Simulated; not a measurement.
Two isomers of C8H18: A = `CC[C@@H](C)[C@H](C)CC`, B = `CC(C)C(C)C(C)C`.

Gas-phase electronic energies from the program, PBE0-D4/def2-TZVP geometries. CBS: MP2 limit from def2 TZ/QZ plus the TZ coupled-cluster correction, frozen cores. Functionals use def2-TZVPP. B3LYP here is the variant with VWN-RPA as its local correlation; programs differ in this. One conformer a species, not always the lowest.

A:

Z-matrix (Å, degrees):
```
C
C 1 1.519
H 1 1.092 2 112.1
H 1 1.094 2 111.1 3 -120.4
H 1 1.093 2 111.0 3 120.0
C 2 1.529 1 115.1 3 67.3
H 2 1.096 1 109.0 3 -171.7
H 2 1.096 1 109.7 3 -56.7
C 6 1.539 2 113.4 1 -55.1
C 6 1.523 2 109.7 1 177.1
H 6 1.100 2 106.8 1 61.0
C 9 1.523 6 113.1 2 -60.6
C 9 1.529 6 111.4 2 172.7
H 9 1.098 6 106.4 2 57.2
H 10 1.092 6 112.2 2 -175.3
H 10 1.093 6 110.4 2 -55.4
H 10 1.094 6 111.4 2 63.6
H 12 1.092 9 111.9 6 56.1
H 12 1.093 9 111.4 6 -64.6
H 12 1.092 9 111.1 6 175.7
C 13 1.520 9 114.1 6 -163.7
H 13 1.096 9 108.6 6 -42.1
H 13 1.096 9 109.7 6 73.4
H 21 1.093 13 111.1 9 177.0
H 21 1.092 13 112.0 9 -63.1
H 21 1.094 13 111.0 9 57.2
```

B:

Z-matrix (Å, degrees):
```
C
C 1 1.525
H 1 1.093 2 110.1
H 1 1.090 2 113.0 3 120.4
H 1 1.093 2 111.1 3 -118.6
C 2 1.546 1 114.9 3 -172.9
C 2 1.524 1 109.3 3 62.2
H 2 1.098 1 107.7 3 -54.1
C 6 1.523 2 112.8 1 -37.7
C 6 1.540 2 113.0 1 92.8
H 6 1.098 2 105.7 1 -153.6
H 7 1.095 2 110.9 1 66.6
H 7 1.093 2 111.3 1 -52.8
H 7 1.093 2 111.4 1 -173.4
H 9 1.092 6 112.3 2 70.1
H 9 1.091 6 111.3 2 -169.1
H 9 1.093 6 110.9 2 -50.0
C 10 1.523 6 111.6 2 171.6
C 10 1.523 6 115.0 2 -62.1
H 10 1.098 6 105.4 2 55.6
H 18 1.093 10 110.7 6 -169.1
H 18 1.094 10 111.5 6 -49.0
H 18 1.093 10 111.5 6 71.5
H 19 1.091 10 112.1 6 62.5
H 19 1.094 10 111.7 6 -59.0
H 19 1.093 10 110.2 6 -178.0
```

**Question.** Which is lower in electronic energy at CCSD(T)/CBS, and by how much? (Estimate.)

**Answer.** The program gave: A, by 4.1 kJ/mol.

**Question.** Give E(B) − E(A) in kJ/mol with CCSD/def2-TZVPP, B3LYP-D4, ωB97M-V, PBE-D4, MP2/def2-TZVPP, LDA (SPW92), B2PLYP. (Best estimate.)

**Answer.** The program gave: CCSD/def2-TZVPP 4.6, B3LYP-D4 5.7, ωB97M-V 4.3, PBE-D4 5.6, MP2/def2-TZVPP 2.4, LDA (SPW92) 3.9, B2PLYP 6.9. None reverses the order clearly.

Largest T1 diagnostic: 0.009.

Leaving LDA and LC-ωPBE aside and taking each functional with its dispersion term where it has one, the values, not all of them listed here, spread over 2.7 kJ/mol, from revPBE-D4 to B2PLYP. LDA lies −4.2 kJ/mol from PBE without D4. In def2-TZVPP, CCSD(T) changes the Hartree–Fock value by −7.8 kJ/mol (the triples alone add −1.2 kJ/mol) and MP2 changes it by −8.8 kJ/mol.

Wall times of runs on species here (26 atoms): revPBE-D4/def2-TZVPP single point (2 runs), 1.8 to 2 s each; PBE0-D4/def2-TZVPP single point (2 runs), 1.8 to 2.1 s each; B3LYP-D4/def2-TZVPP single point (2 runs), 2.4 to 2.7 s each; B97M-V/def2-TZVPP single point (2 runs), 2.5 to 3.4 s each; PBE0-D4/def2-TZVP relaxation (2 runs), 7.5 to 9.5 s each; CCSD(T)/def2-TZVPP single point (2 runs), 22 to 31 s each. They ran on one NVIDIA H100 GPU, with 6 threads (processor not recorded). Some GPUs were shared, so the times are rough. The program was a development build.
